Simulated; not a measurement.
The input, for the program:

```yaml
crystal:
  periodic: [false, false, false]
  atoms:
    - {symbol: O, position_ang: [0.000000, 0.008101, 1.755319]}
    - {symbol: C, position_ang: [0.000000, 0.052092, 0.612788]}
    - {symbol: Si, position_ang: [0.000000, -0.078659, -1.220644]}
    - {symbol: H, position_ang: [0.000000, 1.442456, -1.152508]}
basis:
  gaussian: {orbitals: cc-pVDZ}
magnetization: {spin_polarized: false, initial_magnetization: 3}
correlation: {active_space: {ras: {orbitals: [6, 3, 35], electrons: 15, max_holes: 2, max_particles: 2}, fixed_orbitals: true}}
scf: {lower_state_search: full}
multiplicity: 3
```

```sh
$ dft run in.yaml --threads 1 --pin off --events-out ev --progress --plain --max-ram 2393MiB
```

One thing in this input was set wrong on purpose, beside settings that are merely unusual. What is the gravest fault, and what does the program do?

Unknown input key. How the run ends: refused.
```
Error: YAML parse error: error: line 13 column 1: unknown field `multiplicity`, expected one of crystal, accuracy, basis, kpoints, hamiltonian, magnetization, projection, total_charge, correlation, batch, efield, external_charges, scf, relax, neb, saddle, md, ramp, phonons, dielectric, real_time, elastic, magnetic_configurations, gw, evaluate, workflow, output, checkpoint, execution
  --> <input>:13:1
   |
11 | correlation: {active_space: {ras: {orbitals: [6, 3, 35], electron…
12 | scf: {lower_state_search: full}
13 | multiplicity: 3
   | ^ unknown field `multiplicity`, expected one of crystal, accuracy, basis, kpoints, hamiltonian, magnetization, projection, total_charge, correlation, batch, efield, external_charges, scf, relax, neb, saddle, md, ramp, phonons, dielectric, real_time, elastic, magnetic_configurations, gw, evaluate, workflow, output, checkpoint, execution
```

Cost: the run behind this (4 atoms in its input) lasted 0.03 s of wall time on one thread of Arm Neoverse V1. The host was shared, and the program was a development build.
